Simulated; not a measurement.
Polycrystal shear modulus (GPa) of 31 elemental metals, computed with PBEsol (PAW) and with r²SCAN (PAW). The set holds measured phases with no doubt noted on the run or the magnetic state but for the caveats below. 5 more of the class have both values but aren't in it, for one of these reasons: built or high-temperature cells, doubts on the run or the magnetic state, unlike cells, values of zero, layered or molecular crystals. Solids without a value at one level (not run, failed, or a magnetic order lost), or held back for tests, aren't counted.

Every twentieth of the way through the set, in order of the shift (worked out from unrounded values):

| solid | PBEsol | r²SCAN | shift (%) |
|---|---|---|---|
| hcp Tl | 5.99 | 4.10 | -31 |
| fcc Pd | 51.2 | 39.5 | -23 |
| fcc Sr | 6.57 | 5.19 | -21 |
| fcc Pt | 65.7 | 52.0 | -21 |
| hcp Sc | 34.1 | 27.6 | -19.2 |
| fcc Pb | 12.4 | 10.3 | -16.9 |
| hcp Y | 27.1 | 24.7 | -8.6 |
| fcc Rh | 175 | 164 | -6.2 |
| fcc Cu | 61.9 | 59.2 | -4.4 |
| bcc Ba | 6.40 | 6.15 | -3.9 |
| bcc Cs | 0.69 | 0.67 | -3.7 |
| hcp Ru | 217 | 210 | -3.3 |
| bcc K | 1.26 | 1.23 | -2.8 |
| hcp Os | 284 | 281 | -0.7 |
| bcc Li | 5.03 | 5.01 | -0.4 |
| hcp Cd | 24.6 | 24.7 | 0.0 |
| bcc Na | 3.02 | 3.06 | +1.4 |
| hcp Ti | 47.2 | 51.9 | +10.0 |
| fcc Ca | 8.51 | 9.46 | +11.1 |
| hcp Mg | 21.2 | 23.9 | +12.7 |
| fcc Al | 27.0 | 35.5 | +31 |

The shift from PBEsol to r²SCAN has a median of -3.7 %, and eight in ten lie between -21 % and +11.1 %; r²SCAN is the larger in 9 of 31. Each level is at its own cell, so the shift holds the change of volume too.

The program's runs of these crystals have no spin polarisation. Meta-GGA and hybrid levels favour moments, which can bear on fcc Pd, hcp Sc, fcc Pt, hcp Ti, hcp Y, fcc Rh.

Spin–orbit coupling is left out, also for the solids with elements from indium on (fcc Pt, hcp Os, bcc Ba, double-hcp La, hcp Tl, fcc Ir, hcp Re, bcc Cs, fcc Pb, fcc Au); its size isn't shown.

Each level is taken at its own relaxed cell. The program's density-functional and Hartree–Fock values are scalar-relativistic unless marked +SOC, with PAW data made under PBE.
